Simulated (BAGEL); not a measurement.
# HF/3-21G (density fitting with qzvpp-jkfit) run of C3H5O− (SMILES [CH-]1CCO1)

What is the vertical singlet–triplet gap of C3H5O− at HF/3-21G (density fitting with qzvpp-jkfit)? 

The calculation is run with BAGEL 1.2.2.

2 further runs of the same task are left out: 1 that didn't finish, 1 set aside as unsound or not needed. Runs told in other sessions of the task aren't counted.

**1. Starting point**

C3H5O− has 9 atoms, charge -1, and is taken as a singlet. As SMILES, `[CH-]1CCO1`. The shape is that of a GFN2-xTB optimisation.

Bond lengths: C1–C2 1.570 Å, C2–C3 1.515 Å, C1–O4 1.563 Å, C3–O4 1.390 Å, C1–H5 1.139 Å, C2–H6 1.103 Å, C2–H7 1.100 Å, C3–H8 1.114 Å, C3–H9 1.116 Å. Some angles: C1–C2–C3 85.9°, C2–C1–O4 87.3°, C2–C3–O4 96.1°, C1–O4–C3 90.6°, C1–C2–H6 119.9°, C1–C2–H7 113.9°, C3–C2–H6 114.4°, C3–C2–H7 113.9°, C2–C1–H5 106.0°, O4–C1–H5 102.9°.

**2. A single-point energy at HF/3-21G (density fitting with qzvpp-jkfit)**

Contents of input.json:

```json
{ "bagel": [

{
  "title": "molecule",
  "basis": "3-21g",
  "df_basis": "qzvpp-jkfit",
  "angstrom": "true",
  "geometry": [
    { "atom": "C", "xyz": [   -0.583420,    0.266500,   -1.215100 ] },
    { "atom": "C", "xyz": [    0.645350,    0.363980,   -0.242560 ] },
    { "atom": "C", "xyz": [   -0.114680,   -0.603800,    0.640540 ] },
    { "atom": "O", "xyz": [   -1.207820,   -0.750370,   -0.206070 ] },
    { "atom": "H", "xyz": [   -1.198220,    1.209020,   -1.039530 ] },
    { "atom": "H", "xyz": [    0.890470,    1.325220,    0.240560 ] },
    { "atom": "H", "xyz": [    1.576810,   -0.048910,   -0.657320 ] },
    { "atom": "H", "xyz": [    0.396800,   -1.572330,    0.844340 ] },
    { "atom": "H", "xyz": [   -0.405310,   -0.189310,    1.635140 ] }
  ]
},
{
  "title": "hf",
  "charge": -1
},
{
  "title": "print",
  "file": "orbitals.molden",
  "orbitals": "true"
}

]}
```

Launch:

```
$ BAGEL_NUM_THREADS=1 BAGEL input.json > input.out
```

Output:

```text
* using 1 threads per process

  ===============================================================
  ===============================================================

  *** Geometry ***

  { "atom" : "C", "xyz" : [     -1.102504,      0.503612,     -2.296206 ] },
  { "atom" : "C", "xyz" : [      1.219535,      0.687823,     -0.458372 ] },
  { "atom" : "C", "xyz" : [     -0.216714,     -1.141017,      1.210445 ] },
  { "atom" : "O", "xyz" : [     -2.282449,     -1.417994,     -0.389416 ] },
  { "atom" : "H", "xyz" : [     -2.264308,      2.284717,     -1.964427 ] },
  { "atom" : "H", "xyz" : [      1.682744,      2.504303,      0.454593 ] },
  { "atom" : "H", "xyz" : [      2.979739,     -0.092427,     -1.242155 ] },
  { "atom" : "H", "xyz" : [      0.749843,     -2.971273,      1.595571 ] },
  { "atom" : "H", "xyz" : [     -0.765925,     -0.357744,      3.089967 ] },

  Number of auxiliary basis functions:      392

  Since a DF basis is specified, we compute 2- and 3-index integrals:
    o Being stored without compression. Storage requirement is 0.007 GB

  Number of basis functions:       46
  Number of electrons      :       31

    * METHOD: MOLECULE                             0.10

  *** RHF ***

  === Nuclear Repulsion ===
   118.6024112419

      * DIIS with orbital gradients will be used.

  === RHF iteration (3-21g) ===
      0       -190.00649847          0.02491163           0.02
      1       -190.10148561          0.01260358           0.02
      2       -190.12776582          0.00245180           0.02
      3       -190.12947070          0.00080392           0.02
      4       -190.12971754          0.00024516           0.02
      5       -190.12977883          0.00004974           0.02
      6       -190.12978089          0.00001881           0.02
      7       -190.12978112          0.00000834           0.02
      8       -190.12978117          0.00000310           0.02
      9       -190.12978118          0.00000119           0.02
     10       -190.12978118          0.00000047           0.02
     11       -190.12978118          0.00000019           0.02
     12       -190.12978118          0.00000006           0.02
     13       -190.12978118          0.00000003           0.02
     14       -190.12978118          0.00000001           0.02
     15       -190.12978118          0.00000000           0.02
    * SCF iteration converged.

    * Permanent dipole moment:
           (   -0.949196,    -0.102428,    -1.583726) a.u.

    * METHOD: HF                                   0.37

    * METHOD: PRINT                                0.00

  ===============================================================
```

Run time: 0.64 s. Hardware: 1 thread of Arm Neoverse V2, shared host.

**3. The triplet at the same level**

Contents of job.json:

```json
{ "bagel" : [

{
  "title" : "molecule",
  "basis" : "3-21g",
  "df_basis" : "qzvpp-jkfit",
  "angstrom" : true,
  "geometry" : [
    { "atom" : "C", "xyz" : [   -0.583420,    0.266500,   -1.215100 ] },
    { "atom" : "C", "xyz" : [    0.645350,    0.363980,   -0.242560 ] },
    { "atom" : "C", "xyz" : [   -0.114680,   -0.603800,    0.640540 ] },
    { "atom" : "O", "xyz" : [   -1.207820,   -0.750370,   -0.206070 ] },
    { "atom" : "H", "xyz" : [   -1.198220,    1.209020,   -1.039530 ] },
    { "atom" : "H", "xyz" : [    0.890470,    1.325220,    0.240560 ] },
    { "atom" : "H", "xyz" : [    1.576810,   -0.048910,   -0.657320 ] },
    { "atom" : "H", "xyz" : [    0.396800,   -1.572330,    0.844340 ] },
    { "atom" : "H", "xyz" : [   -0.405310,   -0.189310,    1.635140 ] }
  ]
},
{
  "title" : "uhf",
  "charge" : -1,
  "nopen" : 2
},
{
  "title" : "print",
  "file" : "orbitals.molden",
  "orbitals" : true
}

]}
```

Launch:

```
$ BAGEL_NUM_THREADS=1 BAGEL job.json > job.out
```

Output:

```text
* using 1 threads per process

  ===============================================================
  ===============================================================

  *** Geometry ***

  { "atom" : "C", "xyz" : [     -1.102504,      0.503612,     -2.296206 ] },
  { "atom" : "C", "xyz" : [      1.219535,      0.687823,     -0.458372 ] },
  { "atom" : "C", "xyz" : [     -0.216714,     -1.141017,      1.210445 ] },
  { "atom" : "O", "xyz" : [     -2.282449,     -1.417994,     -0.389416 ] },
  { "atom" : "H", "xyz" : [     -2.264308,      2.284717,     -1.964427 ] },
  { "atom" : "H", "xyz" : [      1.682744,      2.504303,      0.454593 ] },
  { "atom" : "H", "xyz" : [      2.979739,     -0.092427,     -1.242155 ] },
  { "atom" : "H", "xyz" : [      0.749843,     -2.971273,      1.595571 ] },
  { "atom" : "H", "xyz" : [     -0.765925,     -0.357744,      3.089967 ] },

  Number of auxiliary basis functions:      392

  Since a DF basis is specified, we compute 2- and 3-index integrals:
    o Being stored without compression. Storage requirement is 0.007 GB

  Number of basis functions:       46
  Number of electrons      :       31

    * METHOD: MOLECULE                             0.09

  *** Open-shell HF ***

  === Nuclear Repulsion ===
   118.6024112419

      * DIIS with orbital gradients will be used.

  === UHF iteration (3-21g) ===
      0       -189.81018272          0.05276552           0.03
      1       -189.92433103          0.02892794           0.03
      2       -189.95586626          0.02100995           0.03
      3       -189.97530878          0.00295394           0.03
      4       -189.97805619          0.00158243           0.03
      5       -189.97903913          0.00063825           0.03
      6       -189.97946707          0.00021082           0.03
      7       -189.97952352          0.00007666           0.03
      8       -189.97953255          0.00004673           0.03
      9       -189.97953666          0.00001646           0.03
     10       -189.97953708          0.00000854           0.03
     11       -189.97953716          0.00000318           0.03
     12       -189.97953717          0.00000188           0.03
     13       -189.97953718          0.00000106           0.03
     14       -189.97953718          0.00000075           0.03
     15       -189.97953718          0.00000038           0.03
     16       -189.97953718          0.00000022           0.03
     17       -189.97953718          0.00000013           0.03
     18       -189.97953718          0.00000006           0.03
     19       -189.97953718          0.00000003           0.03
     20       -189.97953718          0.00000002           0.03
     21       -189.97953718          0.00000001           0.03
     22       -189.97953718          0.00000001           0.03
    * SCF iteration converged.

    * S^2 (UHF) is 2.0236

    * Permanent dipole moment:
           (   -0.958870,    -0.288235,    -0.638002) a.u.

    * METHOD: UHF                                  0.73

    * METHOD: PRINT                                0.00

  ===============================================================
```

It took 0.99 s on 1 thread of Arm Neoverse V2, shared host.

**4. Outcome**

At HF/3-21G (density fitting with qzvpp-jkfit):

```
                                                      quantity          value
                                         singlet: total energy  -190.12978 Eh
                                          singlet: HOMO energy       -0.55 eV
                                          singlet: LUMO energy       12.45 eV
singlet: HOMO–LUMO gap (to an unbound level, set by the basis)       13.00 eV
                                         triplet: total energy  -189.97954 Eh
                                                 triplet: ⟨S²⟩          2.024
              vertical energy of the triplet above the singlet       4.088 eV
```

What this shows: At this shape the triplet lies 4.09 eV (394 kJ/mol) above the singlet. For an anion a state so high probably lies above electron detachment.
